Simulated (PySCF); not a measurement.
Gas-phase reaction: 2 CH₃SiH₂ + 3 CF₄ + 2 H₂CSiH₂ ⇌ 4 CH₃SiF₃ + C₃H₆ (cyclic)

Energies from PySCF (xtb for GFN2), thermal terms from the rigid-rotor harmonic-oscillator model, ideal gas at 1 bar. † marks an energy on the PBE0/def2-TZVP geometry and frequencies; other levels use their own. Open shells (unrestricted): CH₃SiH₂ (multiplicity 2); the rest are closed-shell singlets. GFN2 has no spin-polarisation term. CH₃SiH₂, H₂CSiH₂: computed as isolated molecules; such fragments, hydroxides, amides, oligomers or adducts are transient or little studied in the gas. The harmonic model lacks anharmonicity and excited electronic states, which grow with temperature; levels with a mode under 35 cm⁻¹ are left out. Internal rotation in CH₃SiH₂, CH₃SiF₃ is treated as a harmonic vibration of one conformer, which makes the entropy rough.

```json
[
 {"level": "BLYP/def2-TZVP†", "ΔE electronic, kJ": "-2781", "ΔH°(298 K), kJ": "-2699", "ΔS°(298 K), J/K": "-313", "ΔG°(1800 K), kJ": "-2143"},
 {"level": "GFN2-xTB", "ΔE electronic, kJ": "-2525", "ΔH°(298 K), kJ": "-2433", "ΔS°(298 K), J/K": "-273", "ΔG°(1800 K), kJ": "-1925"},
 {"level": "PBE/def2-SVP", "ΔE electronic, kJ": "-2403", "ΔH°(298 K), kJ": "-2325", "ΔS°(298 K), J/K": "-301", "ΔG°(1800 K), kJ": "-1792"},
 {"level": "PBE0/def2-TZVP", "ΔE electronic, kJ": "-2814", "ΔH°(298 K), kJ": "-2733", "ΔS°(298 K), J/K": "-313", "ΔG°(1800 K), kJ": "-2177"},
 {"level": "r2SCAN/def2-TZVP†", "ΔE electronic, kJ": "-2866", "ΔH°(298 K), kJ": "-2785", "ΔS°(298 K), J/K": "-313", "ΔG°(1800 K), kJ": "-2229"},
 {"level": "ωB97M-V/def2-TZVP†", "ΔE electronic, kJ": "-2918", "ΔH°(298 K), kJ": "-2837", "ΔS°(298 K), J/K": "-313", "ΔG°(1800 K), kJ": "-2281"},
 {"level": "ωB97X-V/def2-TZVP†", "ΔE electronic, kJ": "-2896", "ΔH°(298 K), kJ": "-2814", "ΔS°(298 K), J/K": "-313", "ΔG°(1800 K), kJ": "-2258"}
]
```
ΔH° is lowest at ωB97M-V/def2-TZVP† and highest at PBE/def2-SVP. No reference value is set beside these.
